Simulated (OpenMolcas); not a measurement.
**triplet SiH4, step by step**

We compute the energy (UHF/STO-3G), then a single-point energy (CASSCF(2,2)/STO-3G), then the energy (CASPT2(2,2)/STO-3G), then a single-point energy (SC-NEVPT2(2,2)/STO-3G), then a single-point energy (MRCI(2,2)/STO-3G) of triplet SiH4. 

Program for the calculation: OpenMolcas 26.06.

2 further runs of the same task are left out: 1 that didn't finish, 1 set aside as unsound or not needed.

### 1 Starting point

The species is SiH4 (5 atoms), meant as a triplet with charge 0. SMILES of the parent species: `[H][Si]([H])([H])[H]`. Geometry: relaxed at GFN2-xTB. That shape belongs to the parent species and isn't relaxed for this state.

Bond lengths: Si1–H2 1.461 Å, Si1–H3 1.461 Å, Si1–H4 1.461 Å, Si1–H5 1.461 Å. Angles: H2–Si1–H3 109.5°, H2–Si1–H4 109.5°, H2–Si1–H5 109.5°, H3–Si1–H4 109.5°, H3–Si1–H5 109.5°, H4–Si1–H5 109.5°.

### 2 The energy at UHF/STO-3G (run 1)

Input file step1.inp:

```
&gateway
  baslib=$CurrDir
  coord
  5
  angstrom
  Si       0.000060      -0.000040       0.000090
  H        0.011300      -0.019430       1.460880
  H        1.373450       0.011260      -0.497760
  H       -0.696580       1.196700      -0.465720
  H       -0.688230      -1.188490      -0.497490
  basis=STO-3G
  group=NoSym

&seward

&scf
  uhf
  spin=3
  scramble=0.25
  prorbitals=1 1
```

The basis set STO-3G is read from a file made from the Basis Set Exchange's data (not shown).

Launch:

```sh
$ export MOLCAS_MEM=1860
$ pymolcas step1.inp > step1.log
```

Log:

```text
--- Start Module: gateway ---
[...]
--- Stop Module: gateway /rc=_RC_ALL_IS_WELL_ ---
--- Start Module: seward ---
[...]
      Basis functions           13
--- Stop Module: seward /rc=_RC_ALL_IS_WELL_ ---
--- Start Module: scf ---
[...]
       Convergence after  17 Iterations
[...]
::    Total SCF energy                               -287.4411180663
[...]
      Total spin, S                                     1.0008727771
[...]
      Total electronic charge=   18.000000
      Total            charge=   -0.000000
[...]
      Dipole Moment (debye):
      Origin of the operator (angstrom)=    0.0001   -0.0000    0.0001
                   X=  6.2313E-01               Y=  4.4915E-03               Z= -2.2699E-01           Total=  6.6320E-01
      Quadrupole Moment (debye*angstrom):
[...]
--- Stop Module: scf /rc=_RC_ALL_IS_WELL_ ---
[...]
```

Wall time 1.6 s (1 thread of Arm Neoverse V2, shared host); peak memory 0.37 GiB.

### 3 A single-point energy at CASSCF(2,2)/STO-3G (run 2)

Input file step2.inp:

```
&GATEWAY
BasLib
$CurrDir
Coord
5
angstrom
Si       0.000060      -0.000040       0.000090
H        0.011300      -0.019430       1.460880
H        1.373450       0.011260      -0.497760
H       -0.696580       1.196700      -0.465720
H       -0.688230      -1.188490      -0.497490
Basis
STO-3G
Group
NoSym
&SEWARD
&RASSCF
FileOrb
$CurrDir/step1.UnaOrb
Spin
3
Nactel
2 0 0
Inactive
8
Ras2
2
OrbListing
Nothing
OrbAppear
Compact
```

The basis set STO-3G is read from a file made from the Basis Set Exchange's data (not shown).

Launch:

```sh
$ export MOLCAS_MEM=1860
$ pymolcas step2.inp > step2.log
```

Log:

```text
--- Start Module: gateway ---
[...]
--- Stop Module: gateway /rc=_RC_ALL_IS_WELL_ ---
--- Start Module: seward ---
[...]
      Basis functions           13
--- Stop Module: seward /rc=_RC_ALL_IS_WELL_ ---
--- Start Module: rasscf ---
[...]
      Number of active orbitals                  2
[...]
      Spin quantum number                      1.0
[...]
      Active orbitals                            2
[...]
      Number of CSFs                             1
[...]
      Number of root(s) required                 1
[...]
      Convergence after  9 iterations
[...]
      printout of CI-coefficients larger than  0.05 for root  1
      energy=    -287.440677
      conf/sym  11     Coeff  Weight
             1  uu   1.00000 1.00000
      Natural orbitals and occupation numbers for root  1
      sym 1:   1.000000   1.000000
      ************************************************************************************************************************
      *                                                    Final results                                                     *
[...]
::    RASSCF root number  1 Total energy:   -287.44067668
[...]
      Total electronic charge=   18.000000
      Total            charge=   -0.000000
[...]
      Dipole Moment (debye):
      Origin of the operator (angstrom)=    0.0001   -0.0000    0.0001
                   X=  6.0241E-01               Y=  4.2932E-03               Z= -2.1955E-01           Total=  6.4118E-01
      Quadrupole Moment (debye*angstrom):
[...]
--- Stop Module: rasscf /rc=_RC_ALL_IS_WELL_ ---
[...]
```

It took 1.6 s on 1 thread of Arm Neoverse V2, shared host; peak memory 0.37 GiB.

### 4 The energy at CASPT2(2,2)/STO-3G (run 3)

Input file step3.input:

```
&GATEWAY
  BASLIB = $CurrDir
  COORD
  5
  angstrom
  Si       0.000060      -0.000040       0.000090
  H        0.011300      -0.019430       1.460880
  H        1.373450       0.011260      -0.497760
  H       -0.696580       1.196700      -0.465720
  H       -0.688230      -1.188490      -0.497490
  BASIS = STO-3G
  GROUP = NoSym

&SEWARD

&RASSCF
  FILEORB = $CurrDir/step2.RasOrb
  SPIN = 3
  NACTEL = 2 0 0
  INACTIVE = 8
  RAS2 = 2
  ORBLISTING = Nothing
  ORBAPPEAR = Compact

&CASPT2
  IMAGINARY = 0.1
  FROZEN = 5
```

The basis set STO-3G is read from a file made from the Basis Set Exchange's data (not shown).

Launch:

```sh
$ export MOLCAS_MEM=1860
$ pymolcas step3.input > step3.log
```

Log:

```text
--- Start Module: gateway ---
[...]
--- Stop Module: gateway /rc=_RC_ALL_IS_WELL_ ---
[...]
      Basis functions           13
[...]
--- Start Module: rasscf ---
[...]
      Number of active orbitals                  2
[...]
      Spin quantum number                      1.0
[...]
      Active orbitals                            2
[...]
      Number of CSFs                             1
[...]
      Number of root(s) required                 1
[...]
      Convergence after  4 iterations
[...]
      printout of CI-coefficients larger than  0.05 for root  1
      energy=    -287.440677
      conf/sym  11     Coeff  Weight
             1  uu   1.00000 1.00000
      Natural orbitals and occupation numbers for root  1
      sym 1:   1.000000   1.000000
      ************************************************************************************************************************
      *                                                    Final results                                                     *
[...]
::    RASSCF root number  1 Total energy:   -287.44067668
[...]
      Total electronic charge=   18.000000
      Total            charge=   -0.000000
[...]
      Dipole Moment (debye):
      Origin of the operator (angstrom)=    0.0001   -0.0000    0.0001
                   X=  6.0240E-01               Y=  4.2924E-03               Z= -2.1955E-01           Total=  6.4118E-01
      Quadrupole Moment (debye*angstrom):
[...]
--- Stop Module: rasscf /rc=_RC_ALL_IS_WELL_ ---
--- Start Module: caspt2 ---
[...]
 ###    WARNING: User changed nr of frozen orbitals.                         ###
 ###############################################################################
[...]
      E2 (Variational):          -0.0355049825
      Total energy:            -287.4761816589
[...]
      Reference weight:           0.98200
[...]
::    CASPT2 Root  1     Total energy:   -287.47618166
[...]
--- Stop Module: caspt2 /rc=_RC_ALL_IS_WELL_ ---
[...]
```

Wall time 1.6 s (1 thread of Arm Neoverse V2, shared host); peak memory 0.37 GiB.

### 5 The energy at SC-NEVPT2(2,2)/STO-3G (run 4)

Input file step4.input:

```
&GATEWAY
  BasLib = $CurrDir
  Coord
  5
  angstrom
  Si       0.000060      -0.000040       0.000090
  H        0.011300      -0.019430       1.460880
  H        1.373450       0.011260      -0.497760
  H       -0.696580       1.196700      -0.465720
  H       -0.688230      -1.188490      -0.497490
  Basis = STO-3G
  Group = NoSym

&SEWARD

&RASSCF
  FileOrb = $CurrDir/step2.RasOrb
  Spin = 3
  Nactel = 2 0 0
  Inactive = 8
  Ras2 = 2
  OrbListing = Nothing
  OrbAppear = Compact

&CASPT2
  SC-NEVPT2
  Frozen = 5
```

The basis set STO-3G is read from a file made from the Basis Set Exchange's data (not shown).

Launch:

```sh
$ export MOLCAS_MEM=1860
$ pymolcas step4.input > step4.log
```

Log:

```text
--- Start Module: gateway ---

                                              &GATEWAY

                       available to each process: 1.9 GB of memory, 1 thread

 Basis Set     1 Label: SI.STO-3G
 Basis set is read from library:.
 basistype.tbl is not found

 Basis Set     2 Label: H.STO-3G
 Basis set is read from library:.
 basistype.tbl is not found

++    Symmetry information:
      ---------------------

                    Character Table for C1

                             E
                    a        1  x, y, xy, Rz, z, xz, Ry, yz, Rx, I
--

++    Basis set information:
      ----------------------

      Basis set label: SI.STO-3G.........

      Electronic valence basis set:
      ------------------
      Associated Effective Charge  14.000000 au
      Associated Actual Charge     14.000000 au
      Nuclear Model: Point charge

      Shell  nPrim  nBasis  Cartesian Spherical Contaminant
         s       9       3        X
         p       6       2        X

      Basis set label: H.STO-3G.........

[... 110 lines left out ...]
      Nuclear repulsion energy =   21.61574694
[... 76 lines left out ...]
      Convergence after  4 iterations
[... 10 lines left out ...]
      printout of CI-coefficients larger than  0.05 for root  1
[... 1 line left out ...]
      conf/sym  11     Coeff  Weight
[... 6 lines left out ...]
      *                                                    Final results                                                     *
[... 6 lines left out ...]
      RASSCF energy for state  1                   -287.44067668
[... 12 lines left out ...]
::    RASSCF root number  1 Total energy:   -287.44067668
[... 29 lines left out ...]
      Dipole Moment (debye):
[... 28 lines left out ...]
      Spin density orbitals for root   1 are written to the SPDORB.1 file
[... 56 lines left out ...]
      Imaginary shift                            0.00
[... 11 lines left out ...]
++ NEVPT2 computation for group   1

********************************************************************************
 Multi-State initialization phase begins for group   1
--------------------------------------------------------------------------------
********************************************************************************
 Compute H0 matrices for state    1
--------------------------------------------------------------------------------
--------------------------------------------------------------------------------
 H0 matrices have been computed.

********************************************************************************
  NEVPT2 EQUATION SOLUTION
--------------------------------------------------------------------------------
 ###############################################################################
 ###    Location: AixRd                                                      ###
 ###    File: LUCIEX                                                         ###
 ###    Premature abort while reading buffer from disk                       ###
 ###    End of file reached                                                  ###
 ###############################################################################

--- Stop Module: caspt2 /rc=-6 ---

.########################.
.# Non-zero return code #.
.########################.

    Timing: Wall=1.36 User=0.99 System=0.29
```

Run time: 1.6 s. Hardware: 1 thread of Arm Neoverse V2, shared host; peak memory 0.37 GiB.

The program stopped with an error.

### 6 The energy at MRCI(2,2)/STO-3G (run 5)

Input file step5.input:

```
&GATEWAY
 BasLib = $CurrDir
 Coord
 5
 angstrom
 Si       0.000060      -0.000040       0.000090
 H        0.011300      -0.019430       1.460880
 H        1.373450       0.011260      -0.497760
 H       -0.696580       1.196700      -0.465720
 H       -0.688230      -1.188490      -0.497490
 Basis = STO-3G
 Group = NoSym

&SEWARD

&RASSCF
 FileOrb = $CurrDir/step2.RasOrb
 Spin = 3
 Nactel = 2 0 0
 Inactive = 8
 Ras2 = 2
 OrbListing = Nothing
 OrbAppear = Compact

&MOTRA
 LumOrb
 Frozen = 5

&GUGA
 Electrons = 8
 Spin = 3
 Inactive = 3
 Active = 2
 CIAll = 1

&MRCI
 SDCI
```

The basis set STO-3G is read from a file made from the Basis Set Exchange's data (not shown).

Launch:

```sh
$ export MOLCAS_MEM=1860
$ pymolcas step5.input > step5.log
```

Log:

```text
--- Start Module: gateway ---
[...]
--- Stop Module: gateway /rc=_RC_ALL_IS_WELL_ ---
[...]
      Basis functions           13
[...]
      Number of active orbitals                  2
[...]
      Spin quantum number                      1.0
[...]
      Active orbitals                            2
[...]
      Number of CSFs                             1
[...]
      Number of root(s) required                 1
[...]
      Convergence after  4 iterations
[...]
      printout of CI-coefficients larger than  0.05 for root  1
      energy=    -287.440677
      conf/sym  11     Coeff  Weight
             1  uu   1.00000 1.00000
      Natural orbitals and occupation numbers for root  1
      sym 1:   1.000000   1.000000
      ************************************************************************************************************************
      *                                                    Final results                                                     *
[...]
::    RASSCF root number  1 Total energy:   -287.44067668
[...]
      Dipole Moment (debye):
      Origin of the operator (angstrom)=    0.0001   -0.0000    0.0001
                   X=  6.0240E-01               Y=  4.2924E-03               Z= -2.1955E-01           Total=  6.4118E-01
      Quadrupole Moment (debye*angstrom):
[...]
      *** WARNING: Default frozen orbitals is overwritten by user input.
      *** Default values:   2
[...]
--- Start Module: guga ---
[...]
--- Stop Module: guga /rc=_RC_ALL_IS_WELL_ ---
--- Start Module: mrci ---
[...]
       (But an ACPF correction will be computed)
       USE THE DEFAULT ACPF G-VALUE GFAC=  0.25000000000000000
[...]
                      CI ENERGY:  -287.49499873
[...]
                ACPF CORRECTION:    -0.00249413
[...]
      Total electronic charge=   18.000000
      Total            charge=   -0.000000
[...]
     ACPF CORRECTION:     -0.00249413
[...]
  CI State   1     Total energy:   -287.49499873     QDav:     -0.00337719     QACPF:     -0.00249413
[...]
--- Stop Module: mrci /rc=_RC_ALL_IS_WELL_ ---
[...]
```

Run time: 1.6 s. Hardware: 1 thread of Arm Neoverse V2, shared host; peak memory 0.37 GiB.

### 7 Results

| quantity | value |
| --- | --- |
| run 1, UHF/STO-3G: total energy | -287.44112 Eh |
| run 1, UHF/STO-3G: dipole moment | 0.66 D |
| run 1, UHF/STO-3G: ⟨S²⟩ | 2.003 |
| run 2, CASSCF(2,2)/STO-3G: total energy | -287.44068 Eh |
| run 2, CASSCF(2,2)/STO-3G: dipole moment (CASSCF density) | 0.64 D |
| run 3, CASPT2(2,2)/STO-3G: total energy | -287.47618 Eh |
| run 3, CASPT2(2,2)/STO-3G: dipole moment (CASSCF density) | 0.64 D |
| run 5, MRCI(2,2)/STO-3G: total energy | -287.49500 Eh |
| run 5, MRCI(2,2)/STO-3G: dipole moment (CASSCF density) | 0.64 D |
| run 4, SC-NEVPT2(2,2)/STO-3G | no result (crashed) |

What this shows: Mulliken charges (run 1, UHF/STO-3G) run from -0.16 on H2 to +0.47 on Si1; they depend strongly on the basis. 1 of the 5 runs did not end normally.
